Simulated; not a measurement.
## Molecular dynamics of BFH3N

Input file:

```yaml
crystal:
  periodic: [false, false, false]
  atoms:
    - { symbol: B, position_ang: [0.087518, 0.015479, -0.043677] }
    - { symbol: F, position_ang: [-0.033391, -0.634382, 1.115832] }
    - { symbol: "N", position_ang: [1.280042, 0.026665, -0.732706] }
    - { symbol: H, position_ang: [2.046613, -0.474257, -0.387569] }
    - { symbol: H, position_ang: [1.343093, 0.410516, -1.642246] }
    - { symbol: H, position_ang: [-0.897963, 0.543528, -0.539861] }
basis:
  gaussian: { orbitals: def2-SVP }
hamiltonian:
  xc: hf
md:
  timestep: 0.5
  n_steps: 150
  ensemble: nve
  temperature: 2000.0
  initial_velocities: maxwell_boltzmann
  seed: 125464
```

Run as:

```bash
$ dft run input.yaml --threads 1 --pin off --max-ram 2048MiB --backend cpu --events-out ev --progress --plain --runs-dir out
```

It goes on from the last frame of an earlier run, with new velocities.

Output, in part (one step line in 3, the closing report, with atoms numbered from 0):

```
md step     0: t =     0.00 fs  T =  2000.0 K  F+E_penalty+E_count = -4905.76753540 eV  E_kin = 1.034080 eV  conserved = -4904.73345541 eV  (24 SCF iters)
md step     3: t =     1.50 fs  T =  1056.3 K  F+E_penalty+E_count = -4905.26111072 eV  E_kin = 0.546172 eV  conserved = -4904.71493915 eV  (23 SCF iters)
md step     6: t =     3.00 fs  T =   779.7 K  F+E_penalty+E_count = -4905.12199550 eV  E_kin = 0.403112 eV  conserved = -4904.71888360 eV  (23 SCF iters)
md step     9: t =     4.50 fs  T =  1126.3 K  F+E_penalty+E_count = -4905.30341343 eV  E_kin = 0.582366 eV  conserved = -4904.72104700 eV  (23 SCF iters)
md step    12: t =     6.00 fs  T =   992.9 K  F+E_penalty+E_count = -4905.23734103 eV  E_kin = 0.513363 eV  conserved = -4904.72397789 eV  (22 SCF iters)
md step    15: t =     7.50 fs  T =   670.5 K  F+E_penalty+E_count = -4905.06170550 eV  E_kin = 0.346671 eV  conserved = -4904.71503432 eV  (22 SCF iters)
md step    18: t =     9.00 fs  T =  1115.3 K  F+E_penalty+E_count = -4905.30532184 eV  E_kin = 0.576652 eV  conserved = -4904.72866966 eV  (22 SCF iters)
md step    21: t =    10.50 fs  T =   569.3 K  F+E_penalty+E_count = -4905.00796730 eV  E_kin = 0.294361 eV  conserved = -4904.71360652 eV  (25 SCF iters)
md step    24: t =    12.00 fs  T =  1104.2 K  F+E_penalty+E_count = -4905.29406532 eV  E_kin = 0.570940 eV  conserved = -4904.72312574 eV  (23 SCF iters)
md step    27: t =    13.50 fs  T =  1283.8 K  F+E_penalty+E_count = -4905.38563830 eV  E_kin = 0.663782 eV  conserved = -4904.72185617 eV  (22 SCF iters)
md step    30: t =    15.00 fs  T =   836.7 K  F+E_penalty+E_count = -4905.15242221 eV  E_kin = 0.432597 eV  conserved = -4904.71982491 eV  (22 SCF iters)
md step    33: t =    16.50 fs  T =  1013.2 K  F+E_penalty+E_count = -4905.24172101 eV  E_kin = 0.523856 eV  conserved = -4904.71786460 eV  (24 SCF iters)
md step    36: t =    18.00 fs  T =  1588.8 K  F+E_penalty+E_count = -4905.54986070 eV  E_kin = 0.821455 eV  conserved = -4904.72840585 eV  (22 SCF iters)
md step    39: t =    19.50 fs  T =  1059.2 K  F+E_penalty+E_count = -4905.26494988 eV  E_kin = 0.547668 eV  conserved = -4904.71728235 eV  (23 SCF iters)
md step    42: t =    21.00 fs  T =  1108.0 K  F+E_penalty+E_count = -4905.29493252 eV  E_kin = 0.572883 eV  conserved = -4904.72204944 eV  (23 SCF iters)
md step    45: t =    22.50 fs  T =   899.8 K  F+E_penalty+E_count = -4905.18500749 eV  E_kin = 0.465225 eV  conserved = -4904.71978206 eV  (22 SCF iters)
md step    48: t =    24.00 fs  T =   754.4 K  F+E_penalty+E_count = -4905.10823828 eV  E_kin = 0.390039 eV  conserved = -4904.71819970 eV  (22 SCF iters)
md step    51: t =    25.50 fs  T =  1207.3 K  F+E_penalty+E_count = -4905.34959999 eV  E_kin = 0.624214 eV  conserved = -4904.72538572 eV  (22 SCF iters)
md step    54: t =    27.00 fs  T =   871.5 K  F+E_penalty+E_count = -4905.17099180 eV  E_kin = 0.450613 eV  conserved = -4904.72037869 eV  (22 SCF iters)
md step    57: t =    28.50 fs  T =   671.5 K  F+E_penalty+E_count = -4905.06603141 eV  E_kin = 0.347176 eV  conserved = -4904.71885517 eV  (23 SCF iters)
md step    60: t =    30.00 fs  T =  1246.9 K  F+E_penalty+E_count = -4905.36613027 eV  E_kin = 0.644694 eV  conserved = -4904.72143592 eV  (22 SCF iters)
md step    63: t =    31.50 fs  T =  1341.4 K  F+E_penalty+E_count = -4905.41599446 eV  E_kin = 0.693571 eV  conserved = -4904.72242334 eV  (22 SCF iters)
md step    66: t =    33.00 fs  T =  1062.2 K  F+E_penalty+E_count = -4905.26436350 eV  E_kin = 0.549220 eV  conserved = -4904.71514379 eV  (22 SCF iters)
md step    69: t =    34.50 fs  T =  1580.7 K  F+E_penalty+E_count = -4905.54578352 eV  E_kin = 0.817295 eV  conserved = -4904.72848897 eV  (22 SCF iters)
md step    72: t =    36.00 fs  T =  1020.2 K  F+E_penalty+E_count = -4905.24318965 eV  E_kin = 0.527506 eV  conserved = -4904.71568322 eV  (22 SCF iters)
md step    75: t =    37.50 fs  T =  1088.4 K  F+E_penalty+E_count = -4905.28729913 eV  E_kin = 0.562723 eV  conserved = -4904.72457573 eV  (23 SCF iters)
md step    78: t =    39.00 fs  T =   955.5 K  F+E_penalty+E_count = -4905.21453064 eV  E_kin = 0.494019 eV  conserved = -4904.72051133 eV  (23 SCF iters)
md step    81: t =    40.50 fs  T =   461.4 K  F+E_penalty+E_count = -4904.95677975 eV  E_kin = 0.238583 eV  conserved = -4904.71819652 eV  (22 SCF iters)
md step    84: t =    42.00 fs  T =   646.6 K  F+E_penalty+E_count = -4905.04909284 eV  E_kin = 0.334335 eV  conserved = -4904.71475748 eV  (23 SCF iters)
md step    87: t =    43.50 fs  T =  1558.5 K  F+E_penalty+E_count = -4905.53872968 eV  E_kin = 0.805801 eV  conserved = -4904.73292887 eV  (22 SCF iters)
md step    90: t =    45.00 fs  T =   700.0 K  F+E_penalty+E_count = -4905.07282173 eV  E_kin = 0.361903 eV  conserved = -4904.71091910 eV  (23 SCF iters)
md step    93: t =    46.50 fs  T =  1180.6 K  F+E_penalty+E_count = -4905.33561120 eV  E_kin = 0.610407 eV  conserved = -4904.72520444 eV  (22 SCF iters)
md step    96: t =    48.00 fs  T =  1321.9 K  F+E_penalty+E_count = -4905.40496979 eV  E_kin = 0.683480 eV  conserved = -4904.72148952 eV  (22 SCF iters)
md step    99: t =    49.50 fs  T =   923.1 K  F+E_penalty+E_count = -4905.19573887 eV  E_kin = 0.477257 eV  conserved = -4904.71848206 eV  (23 SCF iters)
md step   102: t =    51.00 fs  T =  1031.7 K  F+E_penalty+E_count = -4905.25067026 eV  E_kin = 0.533421 eV  conserved = -4904.71724910 eV  (22 SCF iters)
md step   105: t =    52.50 fs  T =  1375.6 K  F+E_penalty+E_count = -4905.44131679 eV  E_kin = 0.711239 eV  conserved = -4904.73007730 eV  (22 SCF iters)
md step   108: t =    54.00 fs  T =   725.2 K  F+E_penalty+E_count = -4905.08561448 eV  E_kin = 0.374972 eV  conserved = -4904.71064225 eV  (22 SCF iters)
md step   111: t =    55.50 fs  T =  1536.7 K  F+E_penalty+E_count = -4905.52251133 eV  E_kin = 0.794543 eV  conserved = -4904.72796809 eV  (23 SCF iters)
md step   114: t =    57.00 fs  T =  1088.7 K  F+E_penalty+E_count = -4905.28319363 eV  E_kin = 0.562888 eV  conserved = -4904.72030549 eV  (22 SCF iters)
md step   117: t =    58.50 fs  T =   491.3 K  F+E_penalty+E_count = -4904.96772510 eV  E_kin = 0.254017 eV  conserved = -4904.71370771 eV  (23 SCF iters)
md step   120: t =    60.00 fs  T =  1257.1 K  F+E_penalty+E_count = -4905.37253250 eV  E_kin = 0.649996 eV  conserved = -4904.72253659 eV  (22 SCF iters)
md step   123: t =    61.50 fs  T =  1353.6 K  F+E_penalty+E_count = -4905.42920763 eV  E_kin = 0.699877 eV  conserved = -4904.72933097 eV  (22 SCF iters)
md step   126: t =    63.00 fs  T =   589.5 K  F+E_penalty+E_count = -4905.01805138 eV  E_kin = 0.304773 eV  conserved = -4904.71327887 eV  (23 SCF iters)
md step   129: t =    64.50 fs  T =  1248.2 K  F+E_penalty+E_count = -4905.37142452 eV  E_kin = 0.645375 eV  conserved = -4904.72604930 eV  (21 SCF iters)
md step   132: t =    66.00 fs  T =   817.3 K  F+E_penalty+E_count = -4905.14073863 eV  E_kin = 0.422565 eV  conserved = -4904.71817317 eV  (22 SCF iters)
md step   135: t =    67.50 fs  T =   718.8 K  F+E_penalty+E_count = -4905.08631990 eV  E_kin = 0.371635 eV  conserved = -4904.71468523 eV  (22 SCF iters)
md step   138: t =    69.00 fs  T =  1570.7 K  F+E_penalty+E_count = -4905.53836627 eV  E_kin = 0.812106 eV  conserved = -4904.72625983 eV  (28 SCF iters)
md step   141: t =    70.50 fs  T =  1040.4 K  F+E_penalty+E_count = -4905.26183932 eV  E_kin = 0.537953 eV  conserved = -4904.72388650 eV  (22 SCF iters)
md step   144: t =    72.00 fs  T =   694.2 K  F+E_penalty+E_count = -4905.07522447 eV  E_kin = 0.358922 eV  conserved = -4904.71630271 eV  (23 SCF iters)
md step   147: t =    73.50 fs  T =  1567.4 K  F+E_penalty+E_count = -4905.53860361 eV  E_kin = 0.810400 eV  conserved = -4904.72820331 eV  (23 SCF iters)
md step   150: t =    75.00 fs  T =   737.0 K  F+E_penalty+E_count = -4905.09830877 eV  E_kin = 0.381050 eV  conserved = -4904.71725896 eV  (29 SCF iters)
Total energy: -4905.09830877 eV, -180.2590380524 hartree
Atom 0 at     0.077638     0.020384    -0.018676 Å, force    -0.957596    -0.176776    -2.747996 eV/Å
Atom 1 at    -0.036884    -0.628013     1.120375 Å, force     0.147926     0.099263     0.330318 eV/Å
Atom 2 at     1.295605     0.026964    -0.735368 Å, force    -1.088454     3.180236    -3.452874 eV/Å
Atom 3 at     1.956087    -0.646221    -0.501715 Å, force     1.634538    -0.759930     0.263820 eV/Å
Atom 4 at     1.449590     0.567896    -1.729438 Å, force    -0.753667    -2.533213     4.301247 eV/Å
Atom 5 at    -0.958411     0.381304    -0.655265 Å, force     1.017253     0.190419     1.305486 eV/Å
Dipole moment:     0.316055     0.078718    -0.372351 e Å
```

All steps were run. The conserved energy stayed within 4.5 meV per atom of its start (net change 2.7 meV per atom), so the integration is sound. Over the second half the temperature averaged 0.52 of the 2000 K drawn at the start: a run that starts near a minimum puts about half its kinetic energy into the potential. A run of 0.075 ps of so small a system gives no equilibrium averages.

The same pairs are bonded in the first frame and the last. Pairs count as bonded within 1.25 times the sum of covalent radii (0.12 Å more for H–H).

Last frame:

```xyz
6
Properties=species:S:1:pos:R:3
B 0.078 0.020 -0.019
F -0.037 -0.628 1.120
N 1.296 0.027 -0.735
H 1.956 -0.646 -0.502
H 1.450 0.568 -1.729
H -0.958 0.381 -0.655
```

The run took 100 s on 1 thread of Arm Neoverse N1 (shared host), peak memory 0.088 GiB.
